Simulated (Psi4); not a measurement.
# UM06-2X/def2-TZVPPD run of O2F (SMILES [O]OF)

Aim: the energy change on altering one bond length of O2F at UM06-2X/def2-TZVPPD, from 2 runs. 

The results are computed with Psi4 1.11.

5 further runs of the same task are left out: 3 that didn't finish, 2 set aside as unsound or not needed.

### Step 1. The structure to begin with

O2F has 3 atoms, charge 0, and is taken as a doublet. As SMILES, `[O]OF`. The coordinates come from a PBE0-D4/def2-TZVP relaxation.

Bond lengths: O1–O2 1.181 Å. A long bond or contact: O2–F3 1.573 Å.

### Step 2. The energy at UM06-2X/def2-TZVPPD

File input.in:

```
memory 2.2 GB

molecule geom {
  0 2
  O      0.933400    -0.295440     0.482240
  O      0.133270     0.497870     0.127930
  F     -1.066650    -0.202430    -0.610160
  symmetry c1
}

set basis def2-TZVPPD
set reference uks
set puream true
set e_convergence 1e-09
set d_convergence 1e-08
set scf_type pk
set dft_radial_points 99
set dft_spherical_points 590
set maxiter 100

energy("m06-2x")
```

Started as:

```bash
$ psi4 input.in input.out -n 1
```

input.out:

```text
[...]
  Running in c1 symmetry.
[...]
  Nuclear repulsion =   69.596692195353654
[...]
  Multiplicity = 2
[...]
  Nalpha       = 13
  Nbeta        = 12
[...]
    Number of basis functions: 120
[...]
   @UKS iter   1:  -249.97061622543748   -4.43329e-01   4.22895e-03 ADIIS/DIIS
[...]
   @UKS iter  19:  -250.06563409106931   -1.63141e-11   5.77948e-09 DIIS
[...]
   @S^2 Observed:                8.497680456E-01
[...]
    Orbital Energies [Eh]
    ---------------------
    Alpha Occupied:
       1A    -25.261529     2A    -19.906669     3A    -19.819573
       4A     -1.532345     5A     -1.299983     6A     -0.991789
       7A     -0.739861     8A     -0.714614     9A     -0.702671
      10A     -0.519624    11A     -0.505133    12A     -0.452296
      13A     -0.430848
    Alpha Virtual:
      14A     -0.084476    15A      0.041898    16A      0.048516
      17A      0.057858    18A      0.066327    19A      0.108794
      20A      0.111647    21A      0.114571    22A      0.139440
      23A      0.146509    24A      0.178347    25A      0.226932
[...]
  @UKS Final Energy:  -250.06563409106931
   => Energetics <=
    Nuclear Repulsion Energy =             69.5966921953536541
    One-Electron Energy =                -483.4146753368546001
    Two-Electron Energy =                 176.8895133529925943
    DFT Exchange-Correlation Energy =     -13.1371643025609881
    Empirical Dispersion Energy =           0.0000000000000000
    VV10 Nonlocal Energy =                  0.0000000000000000
    Total Energy =                       -250.0656340910693132
[...]
 Multipole Moments:
 ------------------------------------------------------------------------------------
     Multipole            Electronic (a.u.)      Nuclear  (a.u.)        Total (a.u.)
 ------------------------------------------------------------------------------------
 L = 1.  Multiply by 2.5417464519 to convert [e a0] to [Debye]
 Dipole X            :         -0.5093638            1.0974127            0.5880490
 Dipole Y            :          0.0574169            0.1816294            0.2390463
 Dipole Z            :         -0.0000000           -0.0000000           -0.0000000
 Magnitude           :                                                    0.6347793
[...]
```

Run time: 35 s. Hardware: 1 thread of Intel Xeon 6975P-C (Granite Rapids), shared host; peak memory 0.75 GiB.

### Step 3. The distorted shape: energy and gradient at UM06-2X/def2-TZVPPD

File fo2.py:

```python
import psi4

psi4.set_memory(2200000000)
psi4.set_num_threads(1)
psi4.core.set_output_file('psi4.out', False)

mol = psi4.geometry("""
0 2
O      1.053414    -0.414432     0.535384
O      0.133270     0.497870     0.127930
F     -1.066650    -0.202430    -0.610160
symmetry c1
no_reorient
no_com
""")

options = {'basis': 'def2-TZVPPD', 'reference': 'uks', 'puream': True, 'e_convergence': 1e-09, 'd_convergence': 1e-08, 'scf_type': 'pk', 'dft_radial_points': 99, 'dft_spherical_points': 590, 'maxiter': 100}
psi4.set_options(options)

energy_value = psi4.gradient('m06-2x')
print('gradient / Eh bohr^-1')
print(energy_value.np.round(6))
```

Started as:

```bash
$ python fo2.py
```

psi4.out:

```text
[...]
  Running in c1 symmetry.
[...]
  Nuclear repulsion =   64.902218334386149
[...]
  Multiplicity = 2
[...]
  Nalpha       = 13
  Nbeta        = 12
[...]
    Number of basis functions: 120
[...]
   @UKS iter   1:  -249.92654009521800   -7.81237e-01   4.46151e-03 DIIS/ADIIS
[...]
   @UKS iter  20:  -250.03607542126787   -5.94014e-12   3.24732e-09 DIIS
[...]
   @S^2 Observed:                8.011258186E-01
[...]
    Orbital Energies [Eh]
    ---------------------
    Alpha Occupied:
       1A    -25.301754     2A    -19.897561     3A    -19.818176
       4A     -1.415592     5A     -1.301315     6A     -1.025729
       7A     -0.671422     8A     -0.669891     9A     -0.646623
      10A     -0.544536    11A     -0.527036    12A     -0.475558
      13A     -0.462122
    Alpha Virtual:
      14A     -0.110062    15A      0.030843    16A      0.051609
      17A      0.058898    18A      0.070894    19A      0.094079
      20A      0.110119    21A      0.114606    22A      0.115893
      23A      0.137834    24A      0.146938    25A      0.178342
[...]
  @UKS Final Energy:  -250.03607542126787
   => Energetics <=
    Nuclear Repulsion Energy =             64.9022183343861485
    One-Electron Energy =                -474.3102731521601640
    Two-Electron Energy =                 172.4485405301786898
    DFT Exchange-Correlation Energy =     -13.0765611336725218
    Empirical Dispersion Energy =           0.0000000000000000
    VV10 Nonlocal Energy =                  0.0000000000000000
    Total Energy =                       -250.0360754212678671
[...]
 Multipole Moments:
 ------------------------------------------------------------------------------------
     Multipole            Electronic (a.u.)      Nuclear  (a.u.)        Total (a.u.)
 ------------------------------------------------------------------------------------
 L = 1.  Multiply by 2.5417464519 to convert [e a0] to [Debye]
 Dipole X            :          0.4971243           -0.2010253            0.2960990
 Dipole Y            :          2.3374899           -2.1814356            0.1560543
 Dipole Z            :          0.5297656           -0.3494633            0.1803023
 Magnitude           :                                                    0.3801796
[...]
  -Total Gradient:
     Atom            X                  Y                   Z
    ------   -----------------  -----------------  -----------------
       1        0.095304422690    -0.085119766386     0.043227523909
       2       -0.054662200405     0.101662206698    -0.019012965108
       3       -0.040643036883    -0.016510492932    -0.024211513135
[...]
```

On the terminal:

```text
gradient / Eh bohr^-1
[[ 0.095304 -0.08512   0.043228]
 [-0.054662  0.101662 -0.019013]
 [-0.040643 -0.01651  -0.024212]]
```

It took 44 s on 1 thread of Intel Xeon 6975P-C (Granite Rapids), shared host; peak memory 0.75 GiB.

### Step 4. Summary of results

At UM06-2X/def2-TZVPPD:

```
                                                         quantity          value
                                        first shape: total energy  -250.06563 Eh
                                       first shape: dipole moment         1.61 D
                  first shape: HOMO energy (highest over α and β)      -11.72 eV
                   first shape: LUMO energy (lowest over α and β)       -2.83 eV
                                                first shape: ⟨S²⟩          0.850
                                    distorted shape: total energy  -250.03608 Eh
                                   distorted shape: dipole moment         0.97 D
              distorted shape: HOMO energy (highest over α and β)      -12.22 eV
               distorted shape: LUMO energy (lowest over α and β)       -3.84 eV
                                            distorted shape: ⟨S²⟩          0.801
                        distorted shape: largest force on an atom     6.937 eV/Å
energy change with the O1–O2 bond stretched from 1.181 to 1.358 Å       0.804 eV
```

What this shows: With the O1–O2 bond stretched from 1.181 to 1.358 Å the energy rises by 0.80 eV (77.6 kJ/mol). The first shape isn't relaxed at this level, so the change isn't measured from a minimum.
